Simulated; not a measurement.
Born–Oppenheimer molecular dynamics of CH$_{8}$OSi (11 atoms, charge 0, multiplicity 1). It starts at the highest image of a converged band. Of that band: Neighbouring images differ by up to 4.1 eV, so the band resolves the path poorly. A vibrational analysis at the climbing image gives 2 clearly imaginary modes (1937i, 170i cm⁻¹): a point of higher order. A lower path may pass nearby, or the ends, which weren't checked, may share the extra mode.

The calculation used an electronic-structure code, RHF/6-31G*.

| Quantity | Value |
| --- | --- |
| ensemble | NVE (velocity Verlet) |
| time step | 0.5 fs |
| steps asked | 200 |
| starting velocities drawn for | 100 K |
| seed | 7307 |

First frame:

```xyz
11
Properties=species:S:1:pos:R:3
Si -0.299 0.247 -0.041
C -0.058 0.061 2.229
H 0.316 1.058 2.432
H -0.646 -0.230 3.104
H 0.778 -0.628 2.178
H 1.111 0.676 0.116
H -0.812 1.316 -0.919
H -0.191 -1.077 -0.684
O -2.035 -0.065 0.646
H -2.452 -0.879 0.380
H -1.277 -0.126 1.552
```

(1) What does the run give?

(2) What happens to the structure?

(3) How do temperature and energy run in time?

Results:

(1) The run went to its last step.

```yaml
steps_done: 200
time_covered: 100 fs
mean_temperature_over_the_second_half: 3244 K
spread_of_the_potential_energy_over_the_second_half: 13.0 meV per atom
mean_potential_energy_of_the_second_half_above_the_start: -332.7 meV per atom
```

The conserved energy stayed within 0.81 meV per atom of its start (net change -0.28 meV per atom), so the integration is sound. The kinetic energy rose, since the run started high on the potential surface and went downhill. It ends in pieces (CH4 + H4OSi), so much of that is their flight and rotation, not heat. A run of 0.1 ps of so small a system gives no equilibrium averages. The orbitals stay closed-shell, which can raise the energy where a bond breaks towards radicals; this wasn't checked here.

(2) Between its relaxed ends the band would form Si1–O9, C2–H11 and break Si1–C2, O9–H11. These pairs go: Si1–O9 1.89 → 1.57 Å, C2–H11 1.41 → 1.08 Å, Si1–C2 2.29 → 8.50 Å, O9–H11 1.18 → 8.87 Å. In the last frame they stand as after the step (other bonds may differ from the relaxed reactants and products). It ends as CH4 + H4OSi. Pairs count as bonded within 1.25 times the sum of covalent radii (0.12 Å more for H–H). Another seed would give other details.

(3) 
```csv
time (fs),T (K),potential energy less start (eV),conserved less start (meV/atom)
0,100,0.000,0.00
3,129,-0.033,0.09
6,516,-0.486,-0.17
9,462,-0.415,0.57
12,1038,-1.093,-0.14
15,1358,-1.463,0.09
18,1924,-2.122,-0.03
21,2606,-2.922,-0.61
24,2498,-2.789,0.09
27,2917,-3.284,-0.65
30,2949,-3.318,-0.38
33,3069,-3.454,-0.02
36,3257,-3.674,-0.11
39,3192,-3.596,0.17
42,3363,-3.801,-0.38
45,3004,-3.377,0.10
48,3252,-3.673,-0.55
51,3214,-3.626,-0.30
54,3233,-3.645,-0.04
57,3321,-3.748,-0.08
60,3285,-3.704,0.07
63,3313,-3.741,-0.29
66,2968,-3.335,0.11
69,3281,-3.706,-0.46
72,3361,-3.797,-0.29
75,3359,-3.793,-0.16
78,3232,-3.643,-0.02
81,3153,-3.552,0.02
84,3152,-3.552,-0.19
87,3002,-3.376,0.07
90,3332,-3.763,-0.36
93,3358,-3.793,-0.21
96,3367,-3.804,-0.28
99,3189,-3.594,-0.01
```

The run took 120 s on 1 thread of Intel(R) Xeon(R) 6975P-C (Granite Rapids), on a shared host, peak memory 0.13 GiB.
